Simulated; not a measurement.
# Energy profile

The step: CH₃NOS ([NH2][C]([OH])[S]) + HF → CH₃NOS ([NH2][C]([O])[SH]) + HF; bonds formed: H1–F7, S5–H6; bonds broken: H1–O2, H6–F7 (atoms numbered as in the saddle structure below).

```json
{"atom": "H1", "x (Å)": "-0.8761", "y (Å)": "0.8321", "z (Å)": "-1.1205"}
{"atom": "O2", "x (Å)": "-0.7736", "y (Å)": "-0.2570", "z (Å)": "-0.7658"}
{"atom": "C3", "x (Å)": "0.0899", "y (Å)": "-0.2905", "z (Å)": "0.1612"}
{"atom": "N4", "x (Å)": "0.3595", "y (Å)": "-1.4705", "z (Å)": "0.7144"}
{"atom": "S5", "x (Å)": "0.9153", "y (Å)": "1.1134", "z (Å)": "0.7233"}
{"atom": "H6", "x (Å)": "0.1209", "y (Å)": "1.8975", "z (Å)": "-0.2993"}
{"atom": "F7", "x (Å)": "-0.7460", "y (Å)": "2.0123", "z (Å)": "-1.2483"}
{"atom": "H8", "x (Å)": "1.0349", "y (Å)": "-1.5498", "z (Å)": "1.4517"}
{"atom": "H9", "x (Å)": "-0.1247", "y (Å)": "-2.2875", "z (Å)": "0.3834"}
```

Electronic energies by CCSD(T) at an estimated basis limit (MP2 extrapolated from triple and quadruple zeta, plus CCSD(T) − MP2 in triple zeta), on PBE0-D4/def2-TZVP structures; CH₄FNOS, closed shell; no counterpoise correction. Program: an electronic-structure code. Basis: def2-TZVPP and def2-QZVPP. Cores are frozen in the correlated methods. Extrapolation: Hartree–Fock as exp(−7.88 √X), correlation as X^−2.97.

**Question.** Give the profile in kcal/mol, counted from the separated reactants. (An estimate is asked for; the value comes from the calculation.)

**Answer.** By the calculation:
```json
{"point": "separated: CH₃NOS (linked as [NH2][C]([OH])[S]; H1, O2, C3, N4, S5, H8, H9; singlet) + HF (H6, F7; singlet)", "kcal/mol": "0.00"}
{"point": "start structure", "kcal/mol": "-11.40"}
{"point": "saddle", "kcal/mol": "-0.78"}
{"point": "end structure", "kcal/mol": "-12.04"}
{"point": "separated: HF (H1, F7; singlet) + CH₃NOS (linked as [NH2][C]([O])[SH]; O2, C3, N4, S5, H6, H8, H9; singlet)", "kcal/mol": "-0.68"}
```

T1 diagnostic: at most 0.016.

For scale, one of the runs: CCSD(T)/def2-TZVPP, 222 basis functions (an equivalent command: `dft run in.yaml --threads 4`). The run took 110 s on 4 CPU threads (shared host), with 3.7 GiB of host memory at its peak.
